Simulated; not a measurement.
Job for the program: R-PBE0/def2-TZVPPD on H2O (SMILES O) with ghost functions, monomers drawn apart or pushed together. Files ending in .json are basis or fitting sets from the Basis Set Exchange.

Input:
```yaml
crystal:
  periodic: [false, false, false]
  atoms:
    - {symbol: O, position_ang: [-0.03098846, 0.48258715, 0.03750103]}
    - {symbol: H, position_ang: [-0.75444394, 0.09814165, -0.46915380]}
    - {symbol: H, position_ang: [0.77515782, 0.20624057, -0.41157500]}
basis:
  gaussian:
    orbitals: def2-TZVPPD.json
    ghost_atoms:
      - {symbol: C, position_ang: [-0.28586538, 0.88104653, 3.98620681]}
      - {symbol: S, position_ang: [-0.12624131, -0.72494291, 3.13774125]}
      - {symbol: H, position_ang: [-1.19319963, 1.39831033, 3.68107452]}
      - {symbol: H, position_ang: [-0.34461713, 0.66593549, 5.05181095]}
      - {symbol: H, position_ang: [0.58198728, 1.51091821, 3.80172215]}
      - {symbol: H, position_ang: [-0.07338850, -0.23789805, 1.88355011]}
hamiltonian:
  xc: {name: PBE0}
scf: {lower_state_search: off}
```

The head of its log:

```
WARN dft: RAYON_NUM_THREADS=1 ignored (pool sized by the plan → 1); use --threads N
Functional definition: PBE0
these checks for a lower state are left out or cut short: stability, starts, cluster_reference, orbital_swaps, neighbouring_geometries, increment
integrals: 0.12 GiB planned
981 factors; their error is unknown
mean field: 1.03 GiB planned
mean field evaluation 1: about -2074.4752 eV, gradient 5.0e1 eV
mean field evaluation 2: about -2067.1919 eV, gradient 8.1e1 eV
```

Q: What total energy does the run end on?

A: -76.3833 hartree.
